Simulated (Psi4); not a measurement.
# BLYP/6-31G(d) (spherical functions) run of C2H3Cl2F (1,1-dichloro-1-fluoroethane)

Aim: the vertical ionisation energy of C2H3Cl2F (1,1-dichloro-1-fluoroethane) at BLYP/6-31G* (spherical functions), from 2 runs. 

The results are computed with Psi4 1.11.

15 further runs of the same task are left out: 15 that didn't finish.

## Step 1: The structure to begin with

C2H3Cl2F has 8 atoms, charge 0, and is taken as a singlet. SMILES: `CC(F)(Cl)Cl`. The shape is that of a PBE0-D4/def2-TZVP optimisation.

Bond lengths: C1–C2 1.502 Å, C2–F3 1.348 Å, C2–Cl4 1.776 Å, C2–Cl5 1.776 Å, C1–H6 1.091 Å, C1–H7 1.091 Å, C1–H8 1.088 Å. Some angles: C1–C2–F3 110.1°, C1–C2–Cl4 111.1°, C1–C2–Cl5 111.1°, F3–C2–Cl4 107.6°, F3–C2–Cl5 107.6°, Cl4–C2–Cl5 109.3°, C2–C1–H6 108.9°, C2–C1–H7 108.9°, C2–C1–H8 110.1°, H6–C1–H7 109.8°.

## Step 2: Energy and forces at BLYP/6-31G(d) (spherical functions)

The input, c2h3cl2f.xyz:

```xyz
8
C2H3Cl2F
C     -0.133500    -0.505900     0.646300
C      0.199400     0.391300    -0.511300
F      1.523600     0.643200    -0.537400
Cl    -0.232400    -0.372700    -2.055900
Cl    -0.641100     1.950200    -0.373000
H      0.163400    -0.011800     1.572000
H      0.414900    -1.442000     0.535900
H     -1.202100    -0.709300     0.667600
```

The input, run.py:

```python
import numpy as np
from ase.calculators.psi4 import Psi4
from ase.io import read

a = read('c2h3cl2f.xyz')
calc = Psi4(atoms=a, method='blyp', basis='6-31G*', memory='1600MB', num_threads=1, charge=0, multiplicity=1, label='psi4-calc')
calc.psi4.set_options({'puream': True, 'e_convergence': 1e-09, 'd_convergence': 1e-08, 'scf_type': 'pk', 'dft_radial_points': 99, 'dft_spherical_points': 590})
a.calc = calc

forces = a.get_forces()
print(f'energy: {a.get_potential_energy():.6f} eV')
print('forces / eV A^-1')
print(np.round(forces, 5))
```

The run is started by

```bash
$ python run.py
```

psi4-calc.dat:

```text
[...]
  Running in c1 symmetry.
[...]
  Nuclear repulsion =  300.005224811808034
[...]
  Multiplicity = 1
[...]
  Nalpha       = 29
  Nbeta        = 29
[...]
    Number of basis functions: 84
[...]
   @RKS iter   1: -1097.92088373750812    6.37983e-02   7.93586e-03 DIIS/ADIIS
[...]
   @RKS iter  12: -1098.14438133506769   -3.63798e-12   2.38263e-09 DIIS
[...]
    Orbital Energies [Eh]
    ---------------------
    Doubly Occupied:
       1A   -100.735109     2A   -100.735089     3A    -24.324608
       4A    -10.112924     5A     -9.941340     6A     -9.181699
       7A     -9.181638     8A     -7.015396     9A     -7.015376
      10A     -7.003653    11A     -7.003641    12A     -7.003479
      13A     -7.003471    14A     -1.136926    15A     -0.823788
      16A     -0.754818    17A     -0.686395    18A     -0.559830
      19A     -0.473262    20A     -0.461321    21A     -0.445791
      22A     -0.377931    23A     -0.377713    24A     -0.333503
      25A     -0.332824    26A     -0.293076    27A     -0.278745
      28A     -0.272075    29A     -0.260100
[...]
  @RKS Final Energy: -1098.14438133506769
   => Energetics <=
    Nuclear Repulsion Energy =            300.0052248118080342
    One-Electron Energy =               -2111.7483152300792426
    Two-Electron Energy =                 792.5257887034623536
    DFT Exchange-Correlation Energy =     -78.9270796202590077
    Empirical Dispersion Energy =           0.0000000000000000
    VV10 Nonlocal Energy =                  0.0000000000000000
    Total Energy =                      -1098.1443813350676919
[...]
 Multipole Moments:
 ------------------------------------------------------------------------------------
     Multipole            Electronic (a.u.)      Nuclear  (a.u.)        Total (a.u.)
 ------------------------------------------------------------------------------------
 L = 1.  Multiply by 2.5417464519 to convert [e a0] to [Debye]
 Dipole X            :          1.1242335           -1.2219839           -0.0977504
 Dipole Y            :          3.6412259           -4.0997213           -0.4584954
 Dipole Z            :         -4.7530169            5.3622794            0.6092624
 Magnitude           :                                                    0.7687483
[...]
  -Total Gradient:
     Atom            X                  Y                   Z
    ------   -----------------  -----------------  -----------------
       1        0.002120401551     0.003902442496    -0.004857821630
       2        0.000204420678     0.003772938858    -0.005139944768
       3       -0.021611159381    -0.003339277138    -0.000635435719
       4        0.005794837001     0.012109590413     0.022078812308
       5        0.011930404875    -0.022726297091    -0.003145023250
       6       -0.001784848361    -0.002112841978    -0.006283971746
       7       -0.003224779171     0.006047528874    -0.000367847388
       8        0.006556156715     0.002349013351    -0.001656567391
[...]
```

On the terminal:

```text
energy: -29882.030671 eV
forces / eV A^-1
[[-0.10904 -0.20067  0.2498 ]
 [-0.01051 -0.19401  0.26431]
 [ 1.11129  0.17171  0.03268]
 [-0.29798 -0.6227  -1.13534]
 [-0.61349  1.16863  0.16172]
 [ 0.09178  0.10865  0.32313]
 [ 0.16582 -0.31098  0.01892]
 [-0.33713 -0.12079  0.08518]]
```

Wall time 16 s (1 thread of Intel Xeon 6975P-C (Granite Rapids), shared host); peak memory 0.78 GiB.

## Step 3: The doublet cation: the energy at UBLYP/6-31G(d) (spherical functions)

The input, job.in:

```
memory 1600 mb

molecule geom {
  1 2
  C
  C 1 r2
  F 2 r3 1 a3
  Cl 2 r4 3 a4 1 d4
  Cl 2 r5 3 a5 1 d5
  H 1 r6 2 a6 3 d6
  H 1 r7 6 a7 2 d7
  H 1 r8 6 a8 7 d8

  r2 = 1.501941
  r3 = 1.348199
  a3 = 110.13502
  r4 = 1.776496
  a4 = 107.59323
  d4 = -121.18366
  r5 = 1.776439
  a5 = 107.59345
  d5 = 121.18253
  r6 = 1.090507
  a6 = 108.85966
  d6 = 59.80096
  r7 = 1.090511
  a7 = 109.75259
  d7 = 119.05489
  r8 = 1.087994
  a8 = 109.60248
  d8 = 120.41117
  symmetry c1
  no_reorient
  no_com
}

set basis 6-31G*
set reference uks
set puream true
set e_convergence 1e-09
set d_convergence 1e-08
set scf_type pk
set dft_radial_points 99
set dft_spherical_points 590
set maxiter 100

energy_value, wavefunction = energy("blyp", return_wfn=True)
```

The run is started by

```bash
$ psi4 job.in job.out -n 1
```

job.out:

```text
[...]
  Running in c1 symmetry.
[...]
  Nuclear repulsion =  300.005223806169909
[...]
  Multiplicity = 2
[...]
  Nalpha       = 29
  Nbeta        = 28
[...]
    Number of basis functions: 84
[...]
   @UKS iter   1: -1097.54658022769650    4.38102e-01   7.77643e-03 DIIS/ADIIS
[...]
   @UKS iter  16: -1097.75736234991928   -2.27374e-12   7.94693e-09 DIIS
[...]
   @S^2 Observed:                7.514516485E-01
[...]
    Orbital Energies [Eh]
    ---------------------
    Alpha Occupied:
       1A   -101.028771     2A   -101.028752     3A    -24.550522
       4A    -10.347246     5A    -10.138573     6A     -9.472240
       7A     -9.472180     8A     -7.304443     9A     -7.304412
      10A     -7.301705    11A     -7.301688    12A     -7.290735
      13A     -7.290726    14A     -1.359979    15A     -1.089034
      16A     -1.031348    17A     -0.904013    18A     -0.787970
      19A     -0.709793    20A     -0.703444    21A     -0.660164
      22A     -0.593713    23A     -0.587672    24A     -0.576745
      25A     -0.567813    26A     -0.544130    27A     -0.534570
      28A     -0.528112    29A     -0.526248
    Alpha Virtual:
[...]
  @UKS Final Energy: -1097.75736234991928
   => Energetics <=
    Nuclear Repulsion Energy =            300.0052238061699086
    One-Electron Energy =               -2097.0930212702273820
    Two-Electron Energy =                 777.8918938233398421
    DFT Exchange-Correlation Energy =     -78.5614587092015455
    Empirical Dispersion Energy =           0.0000000000000000
    VV10 Nonlocal Energy =                  0.0000000000000000
    Total Energy =                      -1097.7573623499192763
[...]
 Multipole Moments:
 ------------------------------------------------------------------------------------
     Multipole            Electronic (a.u.)      Nuclear  (a.u.)        Total (a.u.)
 ------------------------------------------------------------------------------------
 L = 1.  Multiply by 2.5417464519 to convert [e a0] to [Debye]
 Dipole X            :          0.0000061           -0.0000037            0.0000024
 Dipole Y            :          0.7323829           -0.3077168            0.4246661
 Dipole Z            :          6.1780130           -6.8527583           -0.6747453
 Magnitude           :                                                    0.7972593
[...]
```

Wall time 23 s (1 thread of Intel Xeon 6975P-C (Granite Rapids), shared host); peak memory 0.76 GiB.

## Step 4: Results

Level: BLYP/6-31G* (spherical functions).

| quantity | value |
| --- | --- |
| singlet C2H3Cl2F: total energy | -1098.14438 Eh |
| singlet C2H3Cl2F: dipole moment | 1.95 D |
| singlet C2H3Cl2F: HOMO energy | -7.08 eV |
| singlet C2H3Cl2F: LUMO energy | -0.97 eV |
| singlet C2H3Cl2F: HOMO–LUMO gap | 6.10 eV |
| singlet C2H3Cl2F: largest force on an atom | 1.330 eV/Å |
| doublet cation: total energy | -1097.75736 Eh |
| doublet cation: HOMO energy (highest over α and β) | -14.13 eV |
| doublet cation: LUMO energy (lowest over α and β) | -13.94 eV |
| doublet cation: ⟨S²⟩ | 0.751 |
| vertical ionisation energy (to the doublet cation) | 10.531 eV |

What this shows: The vertical ionisation energy comes to 10.53 eV (243 kcal/mol). The largest force (singlet C2H3Cl2F) is 1.33 eV/Å: the shape isn't a stationary point for this species at this level. −ε(HOMO) before ionisation, 7.08 eV, is 3.45 eV below this ionisation energy.
